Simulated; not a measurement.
## Scan of H2B–Al, triplet

Starting geometry (PBE0/def2-TZVP stationary point for this spin, not checked as a minimum):

```yaml
atoms:
  - { symbol: B, position_ang: [0.0000, 0.0000, 1.3689] }
  - { symbol: Al, position_ang: [0.0000, 0.0000, -0.6894] }
  - { symbol: H, position_ang: [0.0000, 1.0776, 1.8859] }
  - { symbol: H, position_ang: [0.0000, -1.0776, 1.8859] }
```

From there all distances are scaled together; atoms are numbered as listed. Energies are in kcal/mol, counted from the starting geometry at the same level.

Basis 6-31G. Correlated methods freeze the noble-gas cores. R marks a restricted (for open shells ROHF) determinant, U an unrestricted one. Active spaces: valence = (8e, 10o) chosen from the atoms' valence shells.

Unrestricted rows (U) aren't spin-pure: their determinants' ⟨S²⟩ exceeds S(S+1) by up to 0.90, so they mix in states of higher spin. Coupled cluster chose its determinant by a search with trial CCSD, here up to 0.81 eV above the lowest Hartree–Fock solution of its kind. Runs in a small pair space aren't shown, since their orbitals change along the scan. A value is left out where its run failed or describes another state than the reference as far as symmetry and spin tell, or, spin-broken singlets apart, can't be checked. The reference follows the lowest state, whose symmetry changes from B1 to A1 between 1.743 and 2.025.

Full CI is exact within this basis and frozen core; it isn't the basis-set limit. The frozen core follows each run's orbitals, which can shift R against U totals by a few meV.

```csv
scale of all distances,full CI,unpaired electrons (full CI),error UCCSD(T),error RCCSDT(Q),error UCCSDT(Q),error CASSCF (valence space),error NEVPT2 (valence space),error MRCISD+Q (valence space)
0.891,26.1,2.04,-0.1,0.0,0.0,1.1,0.6,0.2
1.000,0.0,2.05,0.0,0.0,0.0,0.0,0.0,0.0
1.112,8.4,2.07,0.1,0.0,0.0,-1.3,-0.5,0.0
1.312,55.6,2.13,0.7,0.1,0.0,-3.4,-1.1,-0.1
1.517,106.2,2.24,1.9,0.1,0.0,-5.0,-1.1,0.0
1.743,143.7,2.41,1.5,0.1,0.1,-7.0,-1.1,0.0
2.025,166.7,2.65,0.5,0.0*,0.0,-8.2,-1.2,0.0
2.383,180.6,3.24,0.5,–,0.0,-9.3,-1.4,-0.2
```

An asterisk marks runs whose energy the program itself flagged as in doubt.

Unpaired electrons are Σ n²(2−n)² over natural occupations. Errors are those of relative energies. In total energy the starting point itself misses full CI by: UCCSD(T) 0.7, RCCSDT(Q) 0.0, UCCSDT(Q) 0.0, CASSCF (valence space) 19.7, NEVPT2 (valence space) 5.6, MRCISD+Q (valence space) 0.3 kcal/mol.

Spread of the error over the points with a reference, to 2.383 (largest less smallest): RCCSDT(Q) 0.1 (7 of 8 points), UCCSDT(Q) 0.1, MRCISD+Q (valence space) 0.4, NEVPT2 (valence space) 1.9, UCCSD(T) 2.0, CASSCF (valence space) 10.4 kcal/mol.

MRCISD+Q (valence space) stays parallel to the reference within 0.4 kcal/mol over the points shown. CASSCF lacks dynamic correlation, of which the bound molecule has more, so its curve rises 9.3 kcal/mol too little out to 2.383.

Time and hardware: 173 timed runs behind this (inputs of 4 atoms) took 0.24 s to 3.9 min of wall time each (median 3.8 s), on one thread of Arm Neoverse V1. Of these: PBE0/6-31G (8 runs), 0.85 to 14 s each; CCSD(T)/6-31G (16 runs), 0.96 to 14 s each; PBE/6-31G (8 runs), 0.72 to 9 s each; CCSDT(Q)/6-31G (15 runs), 3.3 to 25 s each. Launch command: `dft run in.yaml --threads 1 --pin off --events-out ev --progress --plain --max-ram 2393MiB`. Each time covers all that its run computed. The hosts were shared, so the times are rough. The program was a development build.
